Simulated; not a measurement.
Species: C3H8O, SMILES `CCCO` (C–C–C–O torsion -180°, C–C–O–H torsion 180°) (charge 0, multiplicity 1).

Problem. Give a relaxed geometry from the program with PBE0-D3(BJ)/def2-TZVP.

Solution. Several could match; the one computed here: the end point of this relaxation, one of several conformers (outside a Z-matrix the atoms follow the SMILES, hydrogens last).
Bonds (Å): C1–C2 1.518, C1–H5 1.094, C1–H6 1.094, C1–H7 1.092, C2–C3 1.510, C2–H8 1.094, C2–H9 1.094, C3–O4 1.413, C3–H10 1.100, C3–H11 1.100, O4–H12 0.959. Angles (°): C2–C1–H5 111.4, C2–C1–H6 111.4, C2–C1–H7 111.2, H5–C1–H6 107.6, H5–C1–H7 107.6, H6–C1–H7 107.6, C1–C2–C3 112.2, C1–C2–H8 110.4, C1–C2–H9 110.4, C3–C2–H8 108.5, C3–C2–H9 108.5, H8–C2–H9 106.6, C2–C3–O4 108.5, C2–C3–H10 109.5, C2–C3–H11 109.5, O4–C3–H10 110.9, O4–C3–H11 110.9, H10–C3–H11 107.4, C3–O4–H12 108.7.
